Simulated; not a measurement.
The input, for the program:

```yaml
crystal:
  periodic: [false, false, false]
  atoms:
    - {symbol: Ga, position_ang: [0.000000, 0.000000, 0.000000]}
    - {symbol: H, position_ang: [0.000000, 0.000000, 2.913000]}
basis:
  gaussian: {orbitals: cc-pVDZ}
total_charge: -1
magnetization: {spin_polarized: false, initial_magnetization: 3}
correlation: {active_space: {window: {electrons: 5, orbitals: 5}, states: [{multiplicity: 4, weights: [1, 1]}], root: 2}}
accuracy: high
```

```sh
$ dft run in.yaml --threads 1 --pin off --events-out ev --progress --plain --max-ram 2393MiB
```

Problem. One thing in this input was set wrong on purpose, beside settings that are merely unusual. What is the gravest fault, and what does the program do?

Solution. Root beyond the states. How the run ends: refused.
```
Error: the active space averages no state 2, counted from zero
```

Cost: the run behind this (2 atoms in its input) lasted 0.03 s of wall time on one thread of Arm Neoverse V1. The host was shared with other jobs. The program was a development build.
